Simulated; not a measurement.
One start relaxed at several levels (unnamed code in def2-TZVP; correlated levels with the program's default frozen cores; the program runs unrestricted): SiH4, multiplicity 3.

```xyz
5

Si     0.0288    -0.0363     0.0063
H     -0.1914     1.2188    -0.7971
H     -0.7481     0.1729     1.2753
H      1.4248    -0.2168     0.2721
H     -0.5141    -1.1386    -0.7567
```
Charge 0, spin multiplicity 3.

CCSD(T) started from a stationary point reached with PBE0/def2-TZVP. Bonds are judged by distance (1.2 times the sum of covalent radii, 1.32 for bridging hydrogen, 1.5 where pieces are held stiffly; atoms across a flat four-ring of two O, N, S or halogen bridges, and doubly bridged s-block atoms, are not joined).

The multiplicity alone is fixed; the levels may sit in different spatial states.

| level | first stationary point | lowering from it (kcal/mol) | final structure | point group | Si–H bonds (Å) | lowest mode (cm⁻¹) | rough cost (core-s, shared machine) |
|---|---|---|---|---|---|---|---|
| PBE | minimum of the loosely bound pieces | 0.0 | separated H3Si + H (closest contact H···H 3.4 Å), [H].[SiH3] | C1 | 1.496 | 38 | 40 |
| r2SCAN | minimum of the loosely bound pieces | 0.0 | complex of H3Si + H (closest contact H···H 2.7 Å), [H].[SiH3] | Cs | 1.485 | 104 | 60 |
| B3LYP (VWN5) | very flat minimum (lowest mode 7 cm⁻¹; its symmetry is not resolved) | 0.0 | separated H3Si + H (closest contact H···H 6.0 Å), [H].[SiH3] | C1 | 1.483 to 1.484 | 7 | 40 |
| PBE0 | no bound minimum reached, the pieces drift apart (imaginary modes left, in cm⁻¹: 11i) | 0.0 | separated H3Si + H (closest contact H···H 4.5 Å), [H].[SiH3] | C1 | 1.486 | - | 30 |
| CCSD(T) | very flat minimum (lowest mode 4 cm⁻¹; its symmetry is not resolved) | 0.0 | … | C1 | … | 4 | 200 (from a pre-relaxed start) |

Question: Estimate the withheld CCSD(T) entries.

Answer: 
- CCSD(T), final structure: separated H3Si + H (closest contact H···H 5.2 Å), [H].[SiH3]
- CCSD(T), Si–H bonds (Å): 1.482

Which piece holds the spin is not read from the run. Distances between the pieces and their soft modes are only loosely converged.
PBE: At this level the state lies 91.0 kcal/mol above the end found at multiplicity 1.
PBE, B3LYP (VWN5), PBE0: At the end point <S²> = 2.00.
r2SCAN: At this level the state lies 91.4 kcal/mol above the end found at multiplicity 1.
r2SCAN: At the end point <S²> = 2.01.
B3LYP (VWN5): At this level the state lies 95.1 kcal/mol above the end found at multiplicity 1.
PBE0: At this level the state lies 91.7 kcal/mol above the end found at multiplicity 1.
CCSD(T): At this level the state lies 93.6 kcal/mol above the end found at multiplicity 1.
CCSD(T): At the end point <S²> of the reference = 2.00.
